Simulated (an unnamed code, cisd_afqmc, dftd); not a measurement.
Reaction: N2H4 (hydrazine, SMILES NN) → N2H3 (SMILES [NH]N, doublet) + H (doublet) (the H-N bond breaks)
Each species at its own B3LYP-D3(BJ)/def2-TZVP minimum (unnamed code).

Quantity: bond dissociation energy (enthalpy at 298 K, B3LYP-D3(BJ) rigid-rotor harmonic-oscillator terms), in kJ/mol. UHF or UKS for unpaired electrons; spin-orbit terms are left out. Cores are frozen in correlated methods. Rows without X2C or -DK are non-relativistic. AFQMC/CISD: phaseless, guided by CISD from CCSD amplitudes; bars are statistical, one sigma. Outlying blocks are dropped, and bars are widened where a walk drifts. Over all cases where full CI ran beside it in this data, AFQMC minus full CI had a median of +0.1 mEh and passed +0.4 mEh in a tenth of the cases. CBS(X,Y): correlation extrapolated as X^-3, Hartree-Fock from the larger set (Q,5: extrapolated as (X+1)exp(-9√X)). A bracket is a step between two methods taken in the basis named. The functionals are non-relativistic, so their misses hold any scalar relativity. Double hybrids freeze cores in their MP2 part. '+ core + X2C': CCSD(T) terms for core correlation (cc-pwCVTZ) and scalar relativity (cc-pVTZ-DK). Where a partner has so few electrons that a lower coupled-cluster level is exact, that level stands in.

From measured enthalpies of formation at 298 K: 83.0 kcal/mol (Active Thermochemical Tables 1.112 (ions: stationary electron), as tabulated in the package chemicals). The calculations leave out spin-orbit terms.

| level | program | bond dissociation energy (kJ/mol) | error against that value |
|---|---|---|---|
| PBE0-D3(BJ)/def2-TZVPD | unnamed code + dftd3 | 323.0 | -24.3 |
| wB97M-V/def2-TZVPD | unnamed code | 338.0 | -9.3 |
| B2PLYP-D4/def2-TZVPD | unnamed code + dftd4 | 328.8 | -18.5 |
| MP2/cc-pV5Z | unnamed code | 353.2 | 5.9 |
| CCSDT(Q)/cc-pVDZ | unnamed code | 318.5 | -28.8 |
| CCSD(T)/CBS(cc-pVQZ,cc-pV5Z) + [AFQMC/CISD - CCSD(T)]/cc-pVDZ + core + X2C | unnamed code + cisd_afqmc | 344.8 ± 1.0 | -2.5 |
| CCSD(T)/CBS(cc-pVQZ,cc-pV5Z) + [CCSDT(Q) - CCSD(T)]/cc-pVDZ + core + X2C | unnamed code | 345.0 | -2.3 |
